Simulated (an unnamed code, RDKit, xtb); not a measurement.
**Solving C4H7O, step by step**

Only the formula C4H7O is given (odd number of electrons). Aim: find the structure of lowest free energy at 298.15 K, then its properties.

The funnel: GFN2-xTB relaxations, single points with a density functional, relaxations at PBE0-D3(BJ)/def2-SVP, harmonic vibrations, and a last energy at a higher level. All values are calculated.

2 further runs of the same task are left out: 2 set aside as unsound or not needed.

## (1) Possible bonding patterns

All bonding patterns within simple valence rules are listed by program: one Lewis structure each, at most two rings and one unusual centre or charged pair. O–O, O–halogen and N–halogen bonds and N–N–N chains are not drawn. That gives 105 candidates.

c003 C=C(C)C[O]; c004 [CH2]OC1CC1; c009 [CH2]C(=C)CO; c017 CC1[CH]OC1; c037 C/C=[C]/OC; c042 [CH2]COC=C; c044 CC(C)=[C]O; c049 [CH]1CCCO1; c055 [CH2]/C=C\OC; c060 [CH2]CC(C)=O; c061 [CH2]CCC=O; c064 OC[C]1CC1; c067 O[C]1CCC1; c075 CC/[C]=C\O; c076 C/C=C/C[O]; c083 C[C]1O[C@@H]1C; c107 [CH2]C(C)=CO; c111 C/C=C/[CH]O; c166 [CH]=CCOC; c173 C/C=[C]/CO; c175 C[C@H]1[CH][C@@H]1O; c176 [CH]=C(C)CO; c179 C[C@@H]1[CH][C@@H]1O; c181 C=[C][C@H](C)O; c184 [CH2]C(=C)OC; c193 CC1(O)[CH]C1; c211 O[CH]C1CC1; c225 C/C=C\C[O]; c248 [CH2]C(C)C=O; c261 C[CH]C(C)=O; c272 C/[C]=C/CO; c310 [CH2][C@H]1O[C@@H]1C; c315 [CH2][C@@H]1C[C@@H]1O; c333 C[CH][C@@H]1CO1; c335 OC1[CH]CC1; c336 C/C=[C]\OC; c347 C[C](C)C=O; c348 [CH2][C@H]1C[C@@H]1O; c360 [CH2]C/C=C\O; c383 CC[C]1CO1; and 65 more.

Candidates are built by distance geometry, with a force field where one applies, in up to four conformers (letters a to d).

## (2) First filter: tight binding

All 168 starts are relaxed the same way. One of them, c184a (enumerated, embedded by distance geometry and MMFF94), in full:

Contents of start.xyz:

```xyz
12
c184a
C      0.025309     0.526392     0.050739
C     -0.846355    -0.670828    -0.064191
C     -0.419546    -1.798485    -0.560347
C     -3.076582    -1.384564     0.260898
O     -2.114810    -0.357089     0.305790
H      1.055002     0.444362    -0.240148
H     -0.340748     1.421739     0.447450
H     -1.052950    -2.677603    -0.708936
H      0.621783    -1.909247    -0.913794
H     -4.026834    -0.961114     0.626135
H     -2.845468    -2.257243     0.874432
H     -3.238026    -1.692585    -0.779561
```

Launch:

```
$ xtb start.xyz --gfn 2 --opt --uhf 1
```

The program printed, shortened:

```text
* xtb version 6.7.1
[...]
          :  # basis functions                  27          :
[...]
          :  # electrons                        29          :
[...]
          :  Hamiltonian                  GFN2-xTB          :
[...]
          :  net charge                          0          :
          :  unpaired electrons                  1          :
[...]
   *** convergence criteria satisfied after 11 iterations ***
[...]
   *** GEOMETRY OPTIMIZATION CONVERGED AFTER 6 ITERATIONS ***
[...]
   *** convergence criteria satisfied after 3 iterations ***
[...]
         ::                     SUMMARY                     ::
         :::::::::::::::::::::::::::::::::::::::::::::::::::::
         :: total energy             -16.101086338524 Eh    ::
         :: gradient norm              0.000801644504 Eh/a0 ::
         :: HOMO-LUMO gap              4.563850728889 eV    ::
         ::.................................................::
         :: SCC energy               -16.316650839288 Eh    ::
         :: -> isotropic ES            0.016923117984 Eh    ::
         :: -> anisotropic ES          0.003261062513 Eh    ::
         :: -> anisotropic XC          0.007379753016 Eh    ::
         :: -> dispersion             -0.005947386046 Eh    ::
         :: repulsion energy           0.215564500764 Eh    ::
         :: add. restraining           0.000000000000 Eh    ::
         :: total charge               0.000000000000 e     ::
         :::::::::::::::::::::::::::::::::::::::::::::::::::::
[...]
        15        1.0000           -0.3252514              -8.8505 (HOMO)
        16                         -0.1575330              -4.2867 (LUMO)
[...]
     #   Z          covCN         q      C6AA      α(0)
     1   6 C        2.849    -0.116    30.945     9.117
     2   6 C        2.834     0.155    24.631     8.133
     3   6 C        2.847    -0.131    31.338     9.175
     4   6 C        3.643     0.040    20.244     6.468
     5   8 O        1.706    -0.277    18.593     5.822
     6   1 H        0.926     0.052     2.301     2.372
     7   1 H        0.926     0.058     2.219     2.329
     8   1 H        0.926     0.043     2.412     2.429
     9   1 H        0.926     0.044     2.397     2.421
    10   1 H        0.925     0.058     2.220     2.330
    11   1 H        0.924     0.037     2.485     2.465
    12   1 H        0.924     0.037     2.485     2.465
[...]
     #   Z sym  total        # sym  WBO       # sym  WBO       # sym  WBO
 ---------------------------------------------------------------------------
     1   6 C    3.703 --     2 C    1.413     6 H    0.981     7 H    0.980
                             3 C    0.255
     2   6 C    3.938 --     3 C    1.454     1 C    1.413     5 O    1.044
     3   6 C    3.767 --     2 C    1.454     9 H    0.980     8 H    0.978
                             1 C    0.255
     4   6 C    3.951 --     5 O    0.990    10 H    0.980    12 H    0.977
                            11 H    0.976
     5   8 O    2.210 --     2 C    1.044     4 C    0.990
     6   1 H    0.997 --     1 C    0.981
     7   1 H    0.997 --     1 C    0.980
     8   1 H    0.998 --     3 C    0.978
     9   1 H    0.998 --     3 C    0.980
    10   1 H    0.996 --     4 C    0.980
[...]
molecular dipole:
                 x           y           z       tot (Debye)
 q only:       -0.101      -0.319      -0.078
   full:       -0.124      -0.478      -0.124       1.294
molecular quadrupole (traceless):
[...]
          | TOTAL ENERGY              -16.101086338524 Eh   |
          | GRADIENT NORM               0.000801644504 Eh/α |
          | HOMO-LUMO GAP               4.563850728889 eV   |
           -------------------------------------------------
[...]
```

## (3) Distinct minima at GFN2-xTB

168 of the 168 relaxations converged; 14 ended on a minimum already found. 154 distinct structures remain, the lowest 22 here:

| label | start | SMILES after | spin | energy (kcal/mol) |
| --- | --- | --- | --- | --- |
| c049a | drawn | [CH]1CCCO1 | doublet | 0.0 |
| c347a | drawn | C[C](C)C=O | doublet | 0.3 |
| c261a | drawn | C[CH]C(C)=O | doublet | 2.5 |
| c111a | drawn | C/C=C/[CH]O | doublet | 5.3 |
| c525a | drawn | [CH2]/C=C(\C)O | doublet | 5.7 |
| c744a | drawn | C/C=C\[CH]O | doublet | 6.3 |
| c651a | drawn | [CH]1CCOC1 | doublet | 7.0 |
| c750a | drawn | [CH2]/C=C(/C)O | doublet | 7.1 |
| c744b | drawn | C/C=C\[CH]O | doublet | 7.4 |
| c671a | drawn | CC[CH]C=O | doublet | 8.1 |
| c107a | drawn | [CH2]C(C)=CO | doublet | 8.2 |
| c671b | drawn | CC[CH]C=O | doublet | 8.3 |
| c111b | drawn | C/C=C/[CH]O | doublet | 8.6 |
| c498a | drawn | [CH2]/C(O)=C\C | doublet | 9.6 |
| c963a | drawn | [CH2]/C(O)=C/C | doublet | 9.7 |
| c107b | drawn | [CH2]C(C)=CO | doublet | 10.4 |
| c509a | drawn | [CH2]C(=O)CC | doublet | 11.0 |
| c580a | drawn | CC(C)[C]=O | doublet | 12.0 |
| c404a | drawn | [CH3][C]1([O])[CH2][CH2]1 ‡ | doublet | 12.2 |
| c485a | drawn | CCC[C]=O | doublet | 12.2 |
| c795a | drawn | [CH2]/C=C/OC | doublet | 12.2 |
| c912a | drawn | [CH3][CH]1[CH2][CH]1[O] ‡ | doublet | 12.9 |

‡ marks the bonded skeleton alone, with all bonds drawn single: no Lewis structure was assigned that passes a check against the bond lengths.

GFN2-xTB has no spin polarisation, so it can't rank spin states and is rough for open shells.

## (4) Screening with a density functional

A choice of the minima (the low ones first, few conformers of a pattern, up to a cap) and the lowest that fell apart get a single point at r2SCAN-D4/def2-SVP on the tight-binding geometry, and one at HF/STO-3G for comparison. Within 25 kcal/mol but not screened, among others: c509a, c580a, c404a, c485a, c795a, c912a, c795b, c627a, c055a, c067b and 40 more. The first, c049a:

Contents of input.yaml:

```yaml
crystal:
  periodic: [false, false, false]
  atoms:
    - {symbol: C, position_ang: [-0.938403, 0.172679, -2.123774]}
    - {symbol: C, position_ang: [-1.326468, -0.344651, -0.780942]}
    - {symbol: C, position_ang: [0.033409, -0.706700, -0.164788]}
    - {symbol: C, position_ang: [0.999660, 0.167498, -0.971780]}
    - {symbol: O, position_ang: [0.419804, 0.317247, -2.252262]}
    - {symbol: H, position_ang: [-1.466903, 0.008426, -3.042218]}
    - {symbol: H, position_ang: [-1.826887, 0.430897, -0.186452]}
    - {symbol: H, position_ang: [-2.006863, -1.196817, -0.840268]}
    - {symbol: H, position_ang: [0.254353, -1.761264, -0.334502]}
    - {symbol: H, position_ang: [0.092211, -0.501493, 0.901134]}
    - {symbol: H, position_ang: [1.108851, 1.158537, -0.509034]}
    - {symbol: H, position_ang: [1.989570, -0.274330, -1.099250]}
basis:
  gaussian:
    orbitals: def2-SVP
magnetization:
  spin_polarized: true
  initial_magnetization: 1
hamiltonian:
  xc: r2scan
  dispersion: d4
scf:
  lower_state_search: "off"
```

Launch:

```
$ dft run input.yaml --threads 2 --pin off --max-ram 4350MiB --events-out events.jsonl --progress --plain --runs-dir runs
```

The program printed, shortened:

```text
Warning: RAYON_NUM_THREADS=2 ignored (pool sized by the plan → 2); use --threads N
Functional definition: r2SCAN
  name "r2SCAN"
[...]
1181 factors; their error is unknown
[...]
mean field -6299.05795599 eV, -231.4861102279 hartree, gradient 5.0e-6 eV, S^2 0.755319; 0 other end points of the search recorded, 0 dependent functions left out
reference -6299.05796650 eV, -231.4861106141 hartree; 20, 19 occupied and 85, 86 virtual orbitals, 1181 factors
Total energy: -6299.11274591 eV, -231.4881237204 hartree
Checks for a lower state left out: stability, starts, cluster_reference, orbital_swaps, neighbouring_geometries, increment
```

Wall time 5.7 s (2 threads of Intel Xeon at 2.50GHz (Skylake/Cascade Lake), shared host).

Relative energies in kcal/mol, each column from its lowest structure that stays in one piece:

| label | SMILES | spin | GFN2-xTB | HF/STO-3G | r2SCAN-D4/def2-SVP |
| --- | --- | --- | --- | --- | --- |
| c347a | C[C](C)C=O | doublet | 0.3 | 9.0 | 0.0 |
| c261a | C[CH]C(C)=O | doublet | 2.5 | 9.5 | 2.5 |
| c671a | CC[CH]C=O | doublet | 8.1 | 13.5 | 7.5 |
| c525a | [CH2]/C=C(\C)O | doublet | 5.7 | 28.2 | 7.9 |
| c750a | [CH2]/C=C(/C)O | doublet | 7.1 | 28.1 | 8.3 |
| c671b | CC[CH]C=O | doublet | 8.3 | 13.4 | 8.6 |
| c111a | C/C=C/[CH]O | doublet | 5.3 | 28.2 | 10.8 |
| c111b | C/C=C/[CH]O | doublet | 8.6 | 29.3 | 10.9 |
| c744b | C/C=C\[CH]O | doublet | 7.4 | 31.9 | 11.0 |
| c744a | C/C=C\[CH]O | doublet | 6.3 | 29.4 | 11.3 |
| c963a | [CH2]/C(O)=C/C | doublet | 9.7 | 31.0 | 11.6 |
| c498a | [CH2]/C(O)=C\C | doublet | 9.6 | 30.9 | 12.3 |
| c107b | [CH2]C(C)=CO | doublet | 10.4 | 30.8 | 12.6 |
| c107a | [CH2]C(C)=CO | doublet | 8.2 | 31.3 | 12.7 |
| c049a | [CH]1CCCO1 | doublet | 0.0 | 0.0 | 15.5 |
| c651a | [CH]1CCOC1 | doublet | 7.0 | 6.6 | 20.4 |

Measured from c347a, GFN2-xTB misplaces c049a by 16 kcal/mol against r2SCAN-D4/def2-SVP, so minima dropped on its energies alone could hide the lowest isomer.

## (5) Refinement at PBE0-D3(BJ)/def2-SVP

6 candidates are relaxed at PBE0-D3(BJ)/def2-SVP (chosen among the lowest in one piece). The first, c347a:

Contents of input.yaml:

```yaml
crystal:
  periodic: [false, false, false]
  atoms:
    - {symbol: C, position_ang: [-1.946931, -0.498068, 1.146947]}
    - {symbol: C, position_ang: [-1.410972, -0.874908, -0.179907]}
    - {symbol: C, position_ang: [-0.334654, -1.886734, -0.267552]}
    - {symbol: C, position_ang: [-1.910197, -0.285116, -1.370207]}
    - {symbol: O, position_ang: [-1.515859, -0.545698, -2.503978]}
    - {symbol: H, position_ang: [-1.149504, -0.111397, 1.785311]}
    - {symbol: H, position_ang: [-2.726714, 0.254941, 1.062978]}
    - {symbol: H, position_ang: [-2.354882, -1.373606, 1.656744]}
    - {symbol: H, position_ang: [-0.660203, -2.837039, 0.160752]}
    - {symbol: H, position_ang: [-0.058670, -2.036466, -1.308781]}
    - {symbol: H, position_ang: [0.543315, -1.569556, 0.298765]}
    - {symbol: H, position_ang: [-2.714313, 0.460381, -1.220527]}
basis:
  gaussian:
    orbitals: def2-SVP
magnetization:
  spin_polarized: true
  initial_magnetization: 1
hamiltonian:
  xc: pbe0
  dispersion: d3bj
relax:
  f_tol: 0.003
```

Launch:

```
$ dft run input.yaml --threads 2 --pin off --max-ram 4350MiB --events-out events.jsonl --progress --plain --runs-dir runs
```

The program printed, shortened:

```text
Warning: RAYON_NUM_THREADS=2 ignored (pool sized by the plan → 2); use --threads N
[...]
Functional definition: PBE0
  name "PBE0"
[...]
1191 factors; integrals over basis functions are off by at most 2.8e-4 eV
[...]
mean field -6296.07507101 eV, -231.3764912267 hartree, gradient 3.1e-5 eV, S^2 0.767730; 0 other end points of the search recorded, 0 dependent functions left out
[...]
reference -6296.07509499 eV, -231.3764921079 hartree; 20, 19 occupied and 85, 86 virtual orbitals, 1191 factors
relax step   1: F+E_penalty+E_count = -6296.26944282 eV  Δ(F+E_penalty+E_count) = +0.000e0 eV  max|allowed force component| = 4.547e-1 eV/Å  Δτ_max = 0.0000 Å  (34 SCF iters, accepted)
[...]
relax step   5: F+E_penalty+E_count = -6296.29577307 eV  Δ(F+E_penalty+E_count) = -1.712e-5 eV  max|allowed force component| = 1.604e-2 eV/Å  Δτ_max = 0.0016 Å  (28 SCF iters, accepted)
[...]
Atom 2 at    -0.327863    -1.893421    -0.274946 Å, force    -0.000400     0.000003    -0.000734 eV/Å
Atom 3 at    -1.914915    -0.277240    -1.379157 Å, force     0.002817    -0.002617    -0.000968 eV/Å
Atom 4 at    -1.515208    -0.543760    -2.506957 Å, force    -0.001057     0.001093     0.000480 eV/Å
Atom 5 at    -1.155386    -0.097765     1.803756 Å, force    -0.000621     0.000370    -0.000848 eV/Å
Atom 6 at    -2.742182     0.263809     1.065988 Å, force     0.000440    -0.000563     0.000482 eV/Å
Atom 7 at    -2.366842    -1.373408     1.675489 Å, force    -0.000325     0.000610    -0.000592 eV/Å
Atom 8 at    -0.648918    -2.854817     0.163497 Å, force    -0.000028     0.000288    -0.000017 eV/Å
Atom 9 at    -0.048657    -2.050999    -1.325069 Å, force     0.000279    -0.000454     0.000027 eV/Å
Atom 10 at     0.563890    -1.577276     0.294568 Å, force    -0.000225     0.000269    -0.000098 eV/Å
Atom 11 at    -2.726379     0.477443    -1.227891 Å, force    -0.001378     0.001483    -0.001362 eV/Å
Dipole moment:    -0.026485    -0.045163     0.701275 e Å
```

It took 50 s on 2 threads of Intel Xeon at 2.50GHz (Skylake/Cascade Lake), shared host.

Energy change by step (eV): 0.0000, -0.0234, -0.0262, -0.0263, -0.0263, -0.0263.

After the run. Bond lengths: C1–C2 1.484 Å, C2–C3 1.483 Å, C2–C4 1.437 Å, C4–O5 1.226 Å, C1–H6 1.105 Å, C1–H7 1.100 Å, C1–H8 1.105 Å, C3–H9 1.104 Å, C3–H10 1.098 Å, C3–H11 1.104 Å, C4–H12 1.118 Å. Some angles: C1–C2–C3 120.2°, C1–C2–C4 120.6°, C3–C2–C4 119.3°, C2–C4–O5 124.2°, C2–C1–H6 111.0°, C2–C1–H7 112.1°, C2–C1–H8 111.0°, C2–C3–H9 110.9°, C2–C3–H10 110.2°, C2–C3–H11 111.0°.

## (6) After refinement

| label | spin | r2SCAN-D4/def2-SVP (kcal/mol) | PBE0-D3(BJ)/def2-SVP, relaxed (kcal/mol) | time |
| --- | --- | --- | --- | --- |
| c347a | doublet | 0.0 | 0.0 | 50 s |
| c261a | doublet | 2.5 | 2.4 | 3.3 min |
| c671a | doublet | 7.5 | 6.9 | 2.3 min |
| c525a | doublet | 7.9 | 7.9 | 43 s |
| c671b | doublet | 8.6 | 8.0 | 83 s |
| c750a | doublet | 8.3 | 8.4 | 51 s |

c347a: Bond lengths: C1–C2 1.484 Å, C2–C3 1.483 Å, C2–C4 1.437 Å, C4–O5 1.226 Å, C1–H6 1.105 Å, C1–H7 1.100 Å, C1–H8 1.105 Å, C3–H9 1.104 Å, C3–H10 1.098 Å, C3–H11 1.104 Å, C4–H12 1.118 Å. Some angles: C1–C2–C3 120.2°, C1–C2–C4 120.6°, C3–C2–C4 119.3°, C2–C4–O5 124.2°, C2–C1–H6 111.0°, C2–C1–H7 112.1°, C2–C1–H8 111.0°, C2–C3–H9 110.9°, C2–C3–H10 110.2°, C2–C3–H11 111.0°.

c261a: Bond lengths: C1–C2 1.480 Å, C2–C3 1.443 Å, C3–C4 1.514 Å, C3–O5 1.230 Å, C1–H6 1.105 Å, C1–H7 1.105 Å, C1–H8 1.098 Å, C2–H9 1.095 Å, C4–H10 1.097 Å, C4–H11 1.101 Å, C4–H12 1.102 Å. Some angles: C1–C2–C3 127.0°, C2–C3–C4 119.5°, C2–C3–O5 119.7°, C4–C3–O5 120.8°, C1–C2–H9 119.0°, C3–C2–H9 114.1°, C2–C1–H6 110.9°, C2–C1–H7 110.9°, C2–C1–H8 113.1°, C3–C4–H10 108.6°.

c671a: Bond lengths: C1–C2 1.527 Å, C2–C3 1.481 Å, C3–C4 1.433 Å, C4–O5 1.227 Å, C1–H6 1.101 Å, C1–H7 1.100 Å, C1–H8 1.100 Å, C2–H9 1.101 Å, C2–H10 1.108 Å, C3–H11 1.097 Å, C4–H12 1.116 Å. Some angles: C1–C2–C3 113.5°, C2–C3–C4 122.4°, C3–C4–O5 123.6°, C1–C2–H9 111.3°, C1–C2–H10 108.8°, C3–C2–H9 108.3°, C3–C2–H10 108.2°, C2–C1–H6 111.6°, C2–C1–H7 110.7°, C2–C1–H8 111.1°.

c525a: Bond lengths: C1–C2 1.385 Å, C2–C3 1.391 Å, C3–C4 1.484 Å, C3–O5 1.353 Å, C1–H6 1.092 Å, C1–H7 1.091 Å, C2–H8 1.100 Å, C4–H9 1.103 Å, C4–H10 1.096 Å, C4–H11 1.103 Å, O5–H12 0.964 Å. Some angles: C1–C2–C3 127.9°, C2–C3–C4 126.3°, C2–C3–O5 121.4°, C4–C3–O5 112.3°, C1–C2–H8 116.8°, C3–C2–H8 115.3°, C2–C1–H6 122.2°, C2–C1–H7 120.4°, C3–C4–H9 110.4°, C3–C4–H10 111.8°.

## (7) Harmonic analysis of the finalists

The lowest few in one piece go on as finalists (c671b, c750a drop out). Harmonic vibrations at PBE0-D3(BJ)/def2-SVP test each finalist and give the zero-point energy and the thermal terms. The first, c347a:

Contents of input.yaml:

```yaml
crystal:
  periodic: [false, false, false]
  atoms:
    - {symbol: C, position_ang: [-1.950871, -0.495940, 1.148577]}
    - {symbol: C, position_ang: [-1.406254, -0.879892, -0.177310]}
    - {symbol: C, position_ang: [-0.327863, -1.893421, -0.274946]}
    - {symbol: C, position_ang: [-1.914915, -0.277240, -1.379157]}
    - {symbol: O, position_ang: [-1.515208, -0.543760, -2.506957]}
    - {symbol: H, position_ang: [-1.155386, -0.097765, 1.803756]}
    - {symbol: H, position_ang: [-2.742182, 0.263809, 1.065988]}
    - {symbol: H, position_ang: [-2.366842, -1.373408, 1.675489]}
    - {symbol: H, position_ang: [-0.648918, -2.854817, 0.163497]}
    - {symbol: H, position_ang: [-0.048657, -2.050999, -1.325069]}
    - {symbol: H, position_ang: [0.563890, -1.577276, 0.294568]}
    - {symbol: H, position_ang: [-2.726379, 0.477443, -1.227891]}
basis:
  gaussian:
    orbitals: def2-SVP
magnetization:
  spin_polarized: true
  initial_magnetization: 1
hamiltonian:
  xc: pbe0
  dispersion: d3bj
scf:
  lower_state_search: off
phonons: {}
```

Launch:

```
$ dft run input.yaml --threads 2 --pin off --max-ram 4350MiB --events-out events.jsonl --progress --plain --runs-dir runs
```

The program printed, shortened:

```text
Warning: RAYON_NUM_THREADS=2 ignored (pool sized by the plan → 2); use --threads N
[... 2 set-up lines as earlier in the session ...]
[...]
1192 factors; integrals over basis functions are off by at most 2.9e-4 eV
[...]
mean field -6296.10254204 eV, -231.3775007684 hartree, gradient 7.2e-6 eV, S^2 0.767083; 0 other end points of the search recorded, 0 dependent functions left out
[...]
reference -6296.10256611 eV, -231.3775016529 hartree; 20, 19 occupied and 85, 86 virtual orbitals, 1192 factors
[...]
1192 factors; integrals over basis functions are off by at most 2.9e-4 eV
mean field -6296.10236840 eV, -231.3774943871 hartree, gradient 2.5e-6 eV, S^2 0.767081; 0 other end points of the search recorded, 0 dependent functions left out
[...]
reference -6296.10239247 eV, -231.3774952717 hartree; 20, 19 occupied and 85, 86 virtual orbitals, 1192 factors
[...]
1192 factors; integrals over basis functions are off by at most 2.9e-4 eV
[...]
Atom 6 at    -2.742182     0.263809     1.065988 Å, force     0.000446    -0.000572     0.000488 eV/Å
Atom 7 at    -2.366842    -1.373408     1.675489 Å, force    -0.000325     0.000623    -0.000596 eV/Å
Atom 8 at    -0.648918    -2.854817     0.163497 Å, force    -0.000027     0.000291    -0.000014 eV/Å
Atom 9 at    -0.048657    -2.050999    -1.325069 Å, force     0.000287    -0.000460     0.000013 eV/Å
Atom 10 at     0.563890    -1.577276     0.294568 Å, force    -0.000230     0.000264    -0.000100 eV/Å
Atom 11 at    -2.726379     0.477443    -1.227891 Å, force    -0.001375     0.001480    -0.001353 eV/Å
Dipole moment:    -0.026485    -0.045164     0.701275 e Å
Vibrations: 118.46 136.23 230.91 288.87 360.58 385.93 616.47 839.86 915.63 945.87 946.69 1015.46 1039.97 1286.59 1338.11 1375.34 1401.98 1424.38 1432.00 1432.31 1453.52 1486.70 1654.30 2941.43 3026.32 3033.60 3096.56 3103.12 3152.60 3181.49 cm⁻¹, zero-point energy 2.706653 eV
Checks for a lower state left out: stability, starts, cluster_reference, orbital_swaps, neighbouring_geometries, increment
```

It took 5.9 min on 2 threads of Intel Xeon at 2.50GHz (Skylake/Cascade Lake), shared host.

## (8) Zero-point energy and free-energy terms

At 298.15 K and 1 atm, ideal gas, rigid rotor and harmonic oscillator:

| label | SMILES | spin | point group | lowest mode (cm⁻¹) | zero-point (kcal/mol) | G − E (kcal/mol) |
| --- | --- | --- | --- | --- | --- | --- |
| c347a | C[C](C)C=O | doublet | Cs | 118 | 62.4 | 43.6 |
| c261a | C[CH]C(C)=O | doublet | Cs | 69 | 62.2 | 43.0 |
| c671a | CC[CH]C=O | doublet | C1 | 43 | 63.0 | 43.5 |
| c525a | [CH2]/C=C(\C)O | doublet | Cs | 71 | 62.6 | 43.8 |

Chiral structures get −RT ln 2 for their mirror image.

(Part 1 of 2 ends here.)
